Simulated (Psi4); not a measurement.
# P2H2 (phosphanylidenephosphane) at BP86/6-311G(d,p) (sweep point 6)

Aim: the vertical ionisation energy of P2H2 (phosphanylidenephosphane) at BP86/6-311G** (sweep point 6), from 2 runs. 

The results are computed with Psi4 1.11.

## Step 1: The structure to begin with

The species is P2H2 (4 atoms), meant as a singlet with charge 0. As SMILES, `[H]/P=P/[H]`. The shape is that of a GFN2-xTB optimisation.

Bond lengths: P1–P2 2.016 Å, P1–H3 1.403 Å, P2–H4 1.403 Å. Angles: P1–P2–H4 94.8°, P2–P1–H3 94.8°.

## Step 2: A single-point energy at BP86/6-311G(d,p) (sweep point 6)

Contents of input.inp:

```
memory 1600 MB

molecule mol {
  0 1
  P     -0.024370    -1.003630     0.088350
  P      0.024420     1.003540    -0.088260
  H      1.037260    -1.067570     1.003320
  H     -1.037310     1.067660    -1.003410
  symmetry c1
}

set basis 6-311G**
set reference rks
set puream true
set scf_type pk
set dft_radial_points 99
set dft_spherical_points 590

e, wfn = energy("bp86", return_wfn=True)
```

Run with:

```
$ psi4 -n 1 input.inp input.out
```

input.out:

```text
[...]
  Running in c1 symmetry.
[...]
  Nuclear repulsion =   76.759456495580409
[...]
  Multiplicity = 1
[...]
  Nalpha       = 16
  Nbeta        = 16
[...]
    Number of basis functions: 64
[...]
   @RKS iter   1:  -683.84882529343759   -1.52544e-01   9.81420e-03 DIIS/ADIIS
[...]
   @RKS iter   8:  -683.96547087966485   -5.28399e-08   4.11022e-07 DIIS
[...]
    Orbital Energies [Eh]
    ---------------------
    Doubly Occupied:
       1A    -76.353021     2A    -76.353009     3A     -6.327819
       4A     -6.327702     5A     -4.545253     6A     -4.545162
       7A     -4.543293     8A     -4.542793     9A     -4.539976
      10A     -4.539482    11A     -0.646081    12A     -0.507245
      13A     -0.335275    14A     -0.334083    15A     -0.262870
      16A     -0.237358
[...]
  @RKS Final Energy:  -683.96547087966485
   => Energetics <=
    Nuclear Repulsion Energy =             76.7594564955804088
    One-Electron Energy =               -1097.9909458920121779
    Two-Electron Energy =                 384.5506719198668293
    DFT Exchange-Correlation Energy =     -47.2846534030999450
    Empirical Dispersion Energy =           0.0000000000000000
    VV10 Nonlocal Energy =                  0.0000000000000000
    Total Energy =                       -683.9654708796648492
[...]
 Multipole Moments:
 ------------------------------------------------------------------------------------
     Multipole            Electronic (a.u.)      Nuclear  (a.u.)        Total (a.u.)
 ------------------------------------------------------------------------------------
 L = 1.  Multiply by 2.5417464519 to convert [e a0] to [Debye]
 Dipole X            :          0.0001456           -0.0000937            0.0000519
 Dipole Y            :         -0.0002005            0.0001686           -0.0000318
 Dipole Z            :          0.0002165           -0.0001686            0.0000479
 Magnitude           :                                                    0.0000775
[...]
```

It took 3.3 s on 1 thread of Intel Xeon 6975P-C (Granite Rapids), shared host; peak memory 0.56 GiB.

## Step 3: The doublet cation, same level

Contents of job.in:

```
memory 1.6 GB

molecule system {
  1 2
  P     -0.024370    -1.003630     0.088350
  P      0.024420     1.003540    -0.088260
  H      1.037260    -1.067570     1.003320
  H     -1.037310     1.067660    -1.003410
  symmetry c1
}

set {
  reference            uks
  puream               true
  scf_type             pk
  dft_radial_points    99
  dft_spherical_points 590
  maxiter              150
}

e_tot = energy('bp86/6-311G**')
print_variables()
```

Run with:

```
$ psi4 -n 1 job.in job.out
```

job.out:

```text
[...]
  Running in c1 symmetry.
[...]
  Nuclear repulsion =   76.759456495580409
[...]
  Multiplicity = 2
[...]
  Nalpha       = 16
  Nbeta        = 15
[...]
    Number of basis functions: 64
[...]
   @UKS iter   1:  -683.55737662101637    1.38905e-01   8.09932e-03 DIIS/ADIIS
[...]
   @UKS iter   9:  -683.60952400611950   -4.21130e-09   1.48062e-07 DIIS
[...]
   @S^2 Observed:                7.536057862E-01
[...]
    Orbital Energies [Eh]
    ---------------------
    Alpha Occupied:
       1A    -76.638953     2A    -76.638939     3A     -6.610633
       4A     -6.610524     5A     -4.829372     6A     -4.828501
       7A     -4.826342     8A     -4.826253     9A     -4.823558
      10A     -4.823438    11A     -0.908448    12A     -0.768288
      13A     -0.600853    14A     -0.587677    15A     -0.515035
      16A     -0.508285
    Alpha Virtual:
      17A     -0.390330    18A     -0.250835    19A     -0.236576
      20A     -0.187509    21A     -0.075880    22A     -0.065766
      23A     -0.048531    24A     -0.030892    25A     -0.023741
[...]
  @UKS Final Energy:  -683.60952400611950
   => Energetics <=
    Nuclear Repulsion Energy =             76.7594564955804088
    One-Electron Energy =               -1089.2821298909530014
    Two-Electron Energy =                 375.9016124717209095
    DFT Exchange-Correlation Energy =     -46.9884630824677814
    Empirical Dispersion Energy =           0.0000000000000000
    VV10 Nonlocal Energy =                  0.0000000000000000
    Total Energy =                       -683.6095240061195000
[...]
 Multipole Moments:
 ------------------------------------------------------------------------------------
     Multipole            Electronic (a.u.)      Nuclear  (a.u.)        Total (a.u.)
 ------------------------------------------------------------------------------------
 L = 1.  Multiply by 2.5417464519 to convert [e a0] to [Debye]
 Dipole X            :          0.0000846           -0.0000937           -0.0000091
 Dipole Y            :         -0.0001080            0.0001686            0.0000607
 Dipole Z            :          0.0001014           -0.0001686           -0.0000672
 Magnitude           :                                                    0.0000910
[...]
```

It took 4.5 s on 1 thread of Intel Xeon 6975P-C (Granite Rapids), shared host; peak memory 0.56 GiB.

## Step 4: Outcome

Level: BP86/6-311G** (sweep point 6).

| quantity | value |
| --- | --- |
| singlet P2H2: total energy | -683.96547 Eh |
| singlet P2H2: dipole moment | 0.00 D |
| singlet P2H2: HOMO energy | -6.46 eV |
| singlet P2H2: LUMO energy | -3.87 eV |
| singlet P2H2: HOMO–LUMO gap | 2.59 eV |
| doublet cation: total energy | -683.60952 Eh |
| doublet cation: HOMO energy (highest over α and β) | -13.67 eV |
| doublet cation: LUMO energy (lowest over α and β) | -12.92 eV |
| doublet cation: ⟨S²⟩ | 0.754 |
| vertical ionisation energy (to the doublet cation) | 9.686 eV |

**Reading.** Removing an electron at fixed nuclei costs 9.69 eV (935 kJ/mol). The negative HOMO energy of the first species, 6.46 eV, lies 3.23 eV below that difference.
